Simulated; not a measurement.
Input:
A basis named .json is the Basis Set Exchange file of that set.

Input:
```yaml
crystal:
  periodic: [false, false, false]
  atoms:
    - {symbol: P, position_ang: [0.00000000, 0.00000000, 0.00000000]}
    - {symbol: H, position_ang: [0.01153407, 1.31627200, -0.47059855]}
    - {symbol: H, position_ang: [1.13540986, -0.67067869, -0.46389931]}
    - {symbol: H, position_ang: [-1.14728752, -0.65050087, -0.46340908]}
    - {symbol: H, position_ang: [0.00034359, 0.00490756, 1.39790694]}
basis:
  gaussian:
    orbitals: cc-pV_Q+d_Z.json
hamiltonian:
  xc: pbe
total_charge: 1
magnetization: {spin_polarized: false}
correlation: {method: rpa, electrons: outside_noble_gas}
```

**Question.** What final total energy does it print?

**Answer.** -343.15261 Eh (RPA@PBE/cc-pV(Q+d)Z). The basis has 184 functions.
